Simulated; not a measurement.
# CH3N: rigid scan of one bond length

How does the energy of CH3N change as one bond is stretched? Aim: a rigid scan of one bond length, for CH3N, run from a script.

Program: an electronic-structure code through its Python package. Level of theory: PBE0/cc-pVDZ. These are calculated values, not measurements.

**1. Starting point**

Bond lengths: C1–N2 1.451 Å, C1–H3 1.109 Å, C1–H4 1.109 Å, C1–H5 1.109 Å. Angles: N2–C1–H3 109.5°, N2–C1–H4 109.5°, N2–C1–H5 109.5°, H3–C1–H4 109.5°, H3–C1–H5 109.5°, H4–C1–H5 109.5°.

No structure file is read: the coordinates are typed or built in the script.

**2. The script**

Contents of ch3n.py:

```python
"""Potential curve of CH3N along one bond."""

import warnings

import dft as az
import matplotlib.pyplot as plt
import numpy as np

GEOMETRY = """
C    -0.06760    0.00810    0.00570
N     1.36800   -0.16470   -0.11530
H    -0.37030   -0.14170    1.06240
H    -0.34520    1.03270   -0.31680
H    -0.58480   -0.73450   -0.63600
"""


def main() -> None:
    warnings.simplefilter("ignore", az.DeckWarning)

    system = az.Crystal.molecule()
    for line in GEOMETRY.strip().splitlines():
        symbol, *xyz = line.split()
        system = system.atom(symbol, [float(v) for v in xyz])

    symbols = [site.symbol for site in system.cartesian_sites]
    start = np.array([site.position_ang for site in system.cartesian_sites])
    axis = (start[2] - start[0]) / np.linalg.norm(start[2] - start[0])
    moving = [2]
    lengths, energies = [0.976, 1.021, 1.065, 1.109, 1.154, 1.198, 1.242, 1.309], []
    for length in lengths:
        xyz = start.copy()
        xyz[moving] += (length - np.linalg.norm(start[2] - start[0])) * axis
        point = az.Crystal.molecule()
        for symbol, place in zip(symbols, xyz):
            point = point.atom(symbol, place.tolist())
        base = point.calculation().basis(gaussian="cc-pVDZ").functional("PBE0").spin("collinear", total=2)
        summary = base.run(threads=1, pin="off").report
        energies.append(summary["free_energy_ev"])
        print(f"r = {length:6.3f} A  E = {energies[-1]:.5f} eV  <S^2> = {abs(summary['mean_field']['state']['spin_squared']):.3f}")

    # quartic fit about the minimum
    fit = np.polynomial.Polynomial.fit(lengths, np.array(energies) - min(energies), 4).convert()
    roots = [r.real for r in fit.deriv().roots() if abs(r.imag) < 1e-9 and fit.deriv(2)(r.real) > 0]
    r_e = min(roots, key=lambda r: abs(r - lengths[int(np.argmin(energies))]))
    print(f"minimum of the fit at {r_e:.4f} A, force constant {fit.deriv(2)(r_e):.2f} eV/A^2")
    plt.figure(figsize=(4.5, 3))
    plt.plot(lengths, np.array(energies) - min(energies), "o-")
    plt.xlabel("bond length (A)")
    plt.ylabel("E - E(min) (eV)")
    plt.tight_layout()
    plt.savefig("scan.png", dpi=100)


if __name__ == "__main__":
    main()
```

**3. The input behind the calls**

The package turns the script's settings into the engine's input (first run):

```yaml
crystal:
  periodic: [false, false, false]
  atoms:
    - { symbol: C, position_ang: [-0.0676, 0.0081, 0.0057] }
    - { symbol: "N", position_ang: [1.368, -0.1647, -0.1153] }
    - { symbol: H, position_ang: [-0.3339111043088261, -0.12369188445808439, 0.9353694546519211] }
    - { symbol: H, position_ang: [-0.3452, 1.0327, -0.3168] }
    - { symbol: H, position_ang: [-0.5848, -0.7345, -0.636] }
basis:
  gaussian:
    orbitals: cc-pVDZ
hamiltonian:
  xc: pbe0
magnetization:
  spin_polarized: true
  initial_magnetization: 2.0
```

**4. The run**

Started as:

```console
python ch3n.py
```

What it wrote:

```text
r =  0.976 A  E = -2569.50104 eV  <S^2> = 2.007
r =  1.021 A  E = -2569.71778 eV  <S^2> = 2.007
r =  1.065 A  E = -2569.82646 eV  <S^2> = 2.007
r =  1.109 A  E = -2569.85569 eV  <S^2> = 2.007
r =  1.154 A  E = -2569.82206 eV  <S^2> = 2.008
r =  1.198 A  E = -2569.74166 eV  <S^2> = 2.008
r =  1.242 A  E = -2569.62575 eV  <S^2> = 2.008
r =  1.309 A  E = -2569.40110 eV  <S^2> = 2.009
minimum of the fit at 1.1059 A, force constant 32.41 eV/A^2
```

Wall time 7.6 s (1 thread of Arm Neoverse V1, shared host); peak memory 0.2 GiB.

**5. Inputs of later runs**

The engine's inputs for some of the other runs:

Run 3, against run 1:

```diff
@@ -6 +6 @@
-    - { symbol: H, position_ang: [-0.3339111043088261, -0.12369188445808439, 0.9353694546519211] }
+    - { symbol: H, position_ang: [-0.3581956209927252, -0.13570979195477448, 1.0201446405781722] }
```

Run 5, against run 1:

```diff
@@ -6 +6 @@
-    - { symbol: H, position_ang: [-0.3339111043088261, -0.12369188445808439, 0.9353694546519211] }
+    - { symbol: H, position_ang: [-0.3824801376766243, -0.14772769945146452, 1.104919826504423] }
```

Run 8, against run 1:

```diff
@@ -6 +6 @@
-    - { symbol: H, position_ang: [-0.3339111043088261, -0.12369188445808439, 0.9353694546519211] }
+    - { symbol: H, position_ang: [-0.4247733970699317, -0.16865776306929556, 1.2525620042411525] }
```

**6. What each run gave**

The 8 runs, in the order started:

| run | distance (Å) | energy from run 4 (eV) | <S²> | SCF cycles | CPU time (s) |
| --- | --- | --- | --- | --- | --- |
| 1 | 0.98 | 0.3546 | 2.01 | 14 | 0.78 |
| 2 | 1.02 | 0.1379 | 2.01 | 14 | 0.77 |
| 3 | 1.06 | 0.0292 | 2.01 | 14 | 0.78 |
| 4 | 1.11 | 0.0000 | 2.01 | 14 | 0.78 |
| 5 | 1.15 | 0.0336 | 2.01 | 13 | 0.77 |
| 6 | 1.20 | 0.1140 | 2.01 | 13 | 0.77 |
| 7 | 1.24 | 0.2299 | 2.01 | 15 | 0.83 |
| 8 | 1.31 | 0.4546 | 2.01 | 14 | 0.78 |

**7. Summary of results**

```
                        quantity     value
bond length at the fit's minimum  1.1059 Å
                   runs compared         8
                 range of energy  0.455 eV
      lowest point, distance (Å)      1.11
```

**Reading.** The curve has its lowest point inside the range, at 1.11. The ends stand 0.355 and 0.455 eV above it. The distance scanned is the script's pair 0, 2. Notes:
- The rest of the molecule is held rigid at a force-field or estimated start geometry, and the basis set is modest; single-reference methods fail as a bond breaks.
- The run takes the species as open-shell (spin multiplicity 3), which needn't be its ground state.
